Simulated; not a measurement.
Results of PBEsol (PAW) for rock-salt TiC.

Run with plane-wave cutoff 520 eV, 26×26×26 k mesh, Fermi–Dirac smearing of 0.056 eV, no spin polarisation, scalar-relativistic PAW data made under PBE.

Computed at the level's own relaxed cell.

Hill averages of the elastic tensor: K = 267.6 GPa, G = 188.6 GPa. Volume 9.891 Å³/atom, mean atomic mass 29.939 u.

Problem. Work out the density, the sound velocities of a polycrystal and the elastic Debye temperature, and Pugh's ratio at this level.

Solution. ρ = 1.66054 × 29.939/9.891 = 5.026 g/cm³. v_l = √[(K + 4G/3)/ρ] = 10.162 km/s and v_t = √(G/ρ) = 6.126 km/s. The mean follows from 3/v_m³ = 1/v_l³ + 2/v_t³: v_m = 6.774 km/s. Θ_D = (ħ/k_B) v_m (6π²/V)^(1/3) = 76.38 K Å s/km × 6.774 × 1.8158 Å⁻¹ = 940 K, counting all atoms of the cell. K/G = 1.42, to be set beside Pugh's rough bound of 1.75 between brittle and ductile metals.
